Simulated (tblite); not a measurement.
C3H5OS (charge -1).
SMILES with atom numbers: `[CH2:1]=[C:2]([S-:3])[CH2:4][OH:5]` (hydrogens: H6, H7 on C1; H8, H9 on C4; H10 on O5)

Cartesian coordinates in Å at the GFN2-xTB level; atoms count from 1:
```xyz
10
C3H5OS angstrom
C      1.607   -0.090   -0.058
C      0.347    0.297   -0.292
S     -0.110    1.556   -1.367
C     -0.804   -0.400    0.424
O     -2.057    0.102    0.062
H      1.829   -0.894    0.633
H      2.443    0.382   -0.546
H     -0.667   -0.289    1.515
H     -0.766   -1.481    0.196
H     -1.812    0.822   -0.589
```

Computed with GFN2-xTB (tblite): harmonic, unscaled wavenumbers at the GFN2-xTB geometry, gas phase. This tight-binding method is rough: wavenumbers can miss measured ones by several per cent, in bad cases by 10 to 20. One conformer, not necessarily the lowest.

Harmonic wavenumbers (cm⁻¹): 39.3, 302.2, 351.6, 420.8, 527.0, 605.9, 635.7, 689.3, 722.3, 898.9, 973.7, 1107.2, 1150.7, 1216.2, 1257.2, 1359.3, 1407.8, 1495.8, 1621.9, 2766.0, 2775.1, 2834.3, 3016.1, 3102.1.

A = 5140, B = 3977, C = 2274 MHz; mass 89.006 u (most abundant isotopes); point group Cs, symmetry number 1.

What is the zero-point energy?

½Σν̃ = 15638 cm⁻¹ = 187.08 kJ/mol.

What is S at 273.15 K and 1 bar for an ideal gas of classical rigid rotors and harmonic oscillators?

Translation 163.02, rotation 109.11, vibration 42.37: S = 314.5 J/(mol K).

And Cp and H(273.15 K) − H(0)?

Cp = 84.42 J/(mol K), of which vibrations give 51.16 (their classical limit is 24 R = 199.5); H(273.15 K) − H(0) = 15.19 kJ/mol without the zero-point energy, 6.11 from vibrations.

Which modes carry the vibrational entropy at 273.15 K?

39.3 cm⁻¹: 21.42; 302.2 cm⁻¹: 5.28; 351.6 cm⁻¹: 4.29; 420.8 cm⁻¹: 3.21; 527.0 cm⁻¹: 2.07; 605.9 cm⁻¹: 1.49 J/(mol K); the other 18 give 4.62 together.

Blend soft modes into free rotors: weight 1/[1 + (100 cm⁻¹/ν̃)⁴] for the oscillator and the rest for a rotor with moment μB/(μ + B), μ = h/(8π²ν), B = 10⁻⁴⁴ kg m². What vibrational entropy results?

36.60 J/(mol K) in place of 42.37, which changes −T·S at 273.15 K by +1.58 kJ/mol.

How do the functions run with temperature in this model?

| T (K) | S (J/(mol K)) | Cp (J/(mol K)) | H − H(0) (kJ/mol) | G − H(0) (kJ/mol) | ln q(vib) |
| --- | --- | --- | --- | --- | --- |
| 100 | 253.0 | 46.0 | 4.04 | -21.26 | 0.86 |
| 200 | 291.0 | 67.3 | 9.64 | -48.56 | 1.72 |
| 300 | 322.7 | 90.5 | 17.54 | -79.27 | 2.67 |
| 500 | 378.5 | 128.8 | 39.71 | -149.53 | 4.82 |
| 800 | 447.6 | 164.7 | 84.23 | -273.83 | 8.14 |
| 1000 | 486.1 | 180.1 | 118.79 | -367.28 | 10.25 |

q(vib) and H(0) count from the zero-point level.

What must be added to the electronic energy to get the Gibbs energy at 273.15 K and 1 bar?

ZPE + [H(273.15 K) − H(0)] − T·S = 187.08 + 15.19 − 85.91 = 116.36 kJ/mol.

Hindered rotation and anharmonicity are outside this model. Other conformers, if any are populated, would add a mixing term that is left out.
